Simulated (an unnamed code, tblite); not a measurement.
Elastic constant C44 (GPa) of solids drawn from the class of tetrahedrally bonded semiconductors and semimetals, at two levels: GFN2-xTB tight binding with its D4 term, in tblite, supercell at the zone centre, Fermi filling at 1000 K (free energies), no spin polarisation (tblite), and PBE (unnamed code, PAW).

```
solid                               GFN2-xTB   PBE  shift (%)
----------------------------------  --------  ----  ---------
zinc-blende CuI                         17.8  21.7        +22
zinc-blende CdTe                        13.2  18.6        +41
zinc-blende AgI (metastable phase)      13.2  9.31        -29
zinc-blende GaP                         28.5  64.5       +126
zinc-blende AlAs                        36.1  51.2        +42
zinc-blende GaN (metastable phase)       112   145        +29
zinc-blende AlP                         29.9  60.5       +102
zinc-blende GaAs                        19.6  51.3       +162
zinc-blende InP                         14.5  41.4       +186
zinc-blende BP                           153   185        +21
```

The shifts run from -29 % to +186 %, with a median of +41 %.

Of 10 rows, PBE is the larger in 9 and the smaller in 1.

The unnamed code's runs of these crystals have no spin polarisation.

Spin–orbit coupling is left out, also for the solids with elements from indium on (zinc-blende CuI, zinc-blende CdTe, zinc-blende AgI, zinc-blende InP); its size isn't shown.

Each level is taken at its own relaxed cell, except for GFN2-xTB's zinc-blende CuI, which was run at an unrelaxed starting cell, so that its shift also holds the effect of the cell. Caveats: the method was fitted mainly to molecules (GFN2-xTB: zinc-blende CuI, zinc-blende CdTe, zinc-blende AgI, zinc-blende GaP, zinc-blende AlAs, zinc-blende GaN and 4 more); the run uses a supercell at the zone centre in place of a k mesh (GFN2-xTB: zinc-blende CuI, zinc-blende CdTe, zinc-blende AgI, zinc-blende GaP, zinc-blende AlAs, zinc-blende GaN and 4 more). The unnamed code's density-functional and Hartree–Fock values are scalar-relativistic unless marked +SOC, with PAW data made under PBE.
